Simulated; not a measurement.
**AlH2OF (SMILES [OH][AlH][F]): levels of theory compared**

Wanted: a comparison of 6 runs (B3LYP/STO-3G, PBE0/STO-3G, r2SCAN0/STO-3G, revPBE/STO-3G, BCCD(T)/STO-3G, CCSD(T)/STO-3G) of AlH2OF. 

Program for the calculation: unnamed code.

69 further runs of the same task are left out: 5 that didn't finish, 64 set aside as unsound or not needed.

**1. Starting point**

The species is AlH2OF (5 atoms), meant as a singlet with charge 0. As SMILES, `[OH][AlH][F]`. The Al2–O1 distance was set to 2.452 Å, away from the relaxed value.

Bond lengths: Al2–F3 1.650 Å, O1–H4 0.946 Å, Al2–H5 1.492 Å. Angles: F3–Al2–H5 116.9°.

**2. A single-point energy at B3LYP/STO-3G (run 1)**

File run.yaml:

```yaml
crystal:
  periodic: [false, false, false]
  atoms:
    - symbol: O
      position_ang: [-1.769029, 0.558259, -0.562944]
    - symbol: Al
      position_ang: [0.472970, -0.139110, 0.144100]
    - symbol: F
      position_ang: [0.778780, -1.566900, 0.912060]
    - symbol: H
      position_ang: [-2.618449, 0.861119, -0.850004]
    - symbol: H
      position_ang: [1.641100, 0.751530, -0.114560]
basis:
  gaussian: {orbitals: STO-3G}
hamiltonian: {xc: {name: B3LYP}}
accuracy: high
```

Launch:

```sh
$ dft run run.yaml --threads 1 --pin off --max-ram 2610MiB --events-out events.jsonl --progress --plain --runs-dir runs
```

Standard output:

```text
Warning: RAYON_NUM_THREADS=1 ignored (pool sized by the plan → 1); use --threads N
Functional definition: B3LYP
  name "B3LYP"
  parameter a0 = 0.2
  parameter ax = 0.72
  parameter ac = 0.81
  exchange = (1 - a0 - ax)*slater_x + ax*b88_x + a0*exact_x
  correlation = (1 - ac)*vwn_rpa_c + ac*lyp_c
362 factors; integrals over basis functions are off by at most 3.2e-8 eV
mean field evaluation 1: about -11234.5179 eV, gradient 3.5e1 eV
mean field evaluation 2: about -11111.1339 eV, gradient 1.0e2 eV
mean field evaluation 4: about -11238.4389 eV, gradient 1.7e1 eV
mean field evaluation 8: about -11240.6514 eV, gradient 1.2e0 eV
mean field evaluation 16: about -11240.6337 eV, gradient 5.2e-3 eV
mean field evaluation 32: about -11240.6337 eV, gradient 6.2e-8 eV
mean field -11240.63367927 eV, -413.0856685379 hartree, gradient 6.2e-8 eV, S^2 0.000000; 5 other end points of the search recorded, 0 dependent functions left out
reference -11240.63370686 eV, -413.0856695519 hartree; 16, 16 occupied and 5, 5 virtual orbitals, 362 factors
Total energy: -11240.63370686 eV, -413.0856695519 hartree
```

Run time: 1.8 s. Hardware: 1 thread of Arm Neoverse V2, shared host; peak memory 0.097 GiB.

**3. A single-point energy at PBE0/STO-3G (run 2)**

File input.yaml:

```yaml
crystal:
  periodic: [false, false, false]
  atoms:
    - symbol: O
      position_ang: [-1.769029, 0.558259, -0.562944]
    - symbol: Al
      position_ang: [0.472970, -0.139110, 0.144100]
    - symbol: F
      position_ang: [0.778780, -1.566900, 0.912060]
    - symbol: H
      position_ang: [-2.618449, 0.861119, -0.850004]
    - symbol: H
      position_ang: [1.641100, 0.751530, -0.114560]
basis:
  gaussian: {orbitals: STO-3G}
hamiltonian: {xc: {name: PBE0}}
accuracy: high
```

Launch:

```sh
$ dft run input.yaml --threads 1 --pin off --max-ram 2610MiB --events-out events.jsonl --progress --plain --runs-dir runs
```

Standard output:

```text
Warning: RAYON_NUM_THREADS=1 ignored (pool sized by the plan → 1); use --threads N
Functional definition: PBE0
  name "PBE0"
  parameter a = 0.25
  parameter kappa = 0.804
  parameter beta = 0.06672455060314922
  exchange = (1 - a)*pbe_x(kappa = kappa, mu = beta*pi^2/3) + a*exact_x
  correlation = pbe_c(beta = beta)
362 factors; integrals over basis functions are off by at most 3.2e-8 eV
mean field evaluation 1: about -11227.6010 eV, gradient 3.4e1 eV
mean field evaluation 2: about -11106.3110 eV, gradient 9.9e1 eV
mean field evaluation 4: about -11231.2795 eV, gradient 1.6e1 eV
mean field evaluation 8: about -11233.4248 eV, gradient 1.0e0 eV
mean field evaluation 16: about -11233.4157 eV, gradient 3.3e-2 eV
mean field evaluation 32: about -11233.4156 eV, gradient 6.9e-7 eV
mean field -11233.41562469 eV, -412.8204099249 hartree, gradient 4.9e-8 eV, S^2 0.000000; 4 other end points of the search recorded, 0 dependent functions left out
reference -11233.41562614 eV, -412.8204099781 hartree; 16, 16 occupied and 5, 5 virtual orbitals, 362 factors
Total energy: -11233.41562614 eV, -412.8204099781 hartree
```

Wall time 1.6 s (1 thread of Arm Neoverse V2, shared host); peak memory 0.098 GiB.

Runs 3 to 5 aren't shown in full; the table further down has their settings and results.

**4. A single-point energy at CCSD(T)/STO-3G (run 6)**

File job.yaml:

```yaml
crystal:
  periodic: [false, false, false]
  atoms:
    - {symbol: O, position_ang: [-1.769029, 0.558259, -0.562944]}
    - {symbol: Al, position_ang: [0.472970, -0.139110, 0.144100]}
    - {symbol: F, position_ang: [0.778780, -1.566900, 0.912060]}
    - {symbol: H, position_ang: [-2.618449, 0.861119, -0.850004]}
    - {symbol: H, position_ang: [1.641100, 0.751530, -0.114560]}
basis:
  gaussian:
    orbitals: STO-3G
correlation:
  method: ccsd_t
  frozen_orbitals: {Al: 5, F: 1, H: 0, O: 1}
accuracy: high
scf:
  omitted_lower_state_checks: [cluster_reference, increment]
```

Launch:

```sh
$ dft run job.yaml --threads 1 --pin off --max-ram 2610MiB --events-out events.jsonl --progress --plain --runs-dir runs
```

Standard output:

```text
Warning: RAYON_NUM_THREADS=1 ignored (pool sized by the plan → 1); use --threads N
[... 12 lines left out ...]
7 core orbitals not correlated: weight in the atoms' cores, before any rotation towards them, 1.000 or more for the frozen orbitals, at most 0.000 for the correlated occupied ones
[... 49 lines left out ...]
Total energy: -11210.04328657 eV, -411.9614923413 hartree
Checks for a lower state left out: cluster_reference, increment
```

Run time: 0.18 s. Hardware: 1 thread of Arm Neoverse V2, shared host.

**5. All runs side by side**

```
run           level  frozen core orbitals  energy (Eh)  wall time
  1    B3LYP/STO-3G                     –  -413.085670      1.8 s
  2     PBE0/STO-3G                     –  -412.820410      1.6 s
  3  r2SCAN0/STO-3G                     –  -412.994217      4.5 s
  4   revPBE/STO-3G                     –  -413.001250      2.2 s
  5  BCCD(T)/STO-3G                     7  -411.961335     0.22 s
  6  CCSD(T)/STO-3G                     7  -411.961492     0.18 s
```

**6. Summary of results**

| quantity | value |
| --- | --- |
| run 6: total energy | -411.96149 Eh |
| run 6: correlation energy (7 core orbitals frozen) | -103.0 mEh |
| run 6: (T) correction | -8.10 mEh |
| run 6: T1 diagnostic | 0.041 |

**Reading.** Totals of different functionals can't be ranked against each other. In run 6 the T1 diagnostic is large, so a single reference may not serve. In runs 5, 6 the log says that unrestricted orbitals would lower the reference, so the values rest on an unstable closed-shell determinant (other closed-shell runs at this shape may share the fault). In runs 1, 2, 3, 4, 5, 6 the basis is minimal, so the values are rough. All runs together took 10 s, the longest 4.5 s.
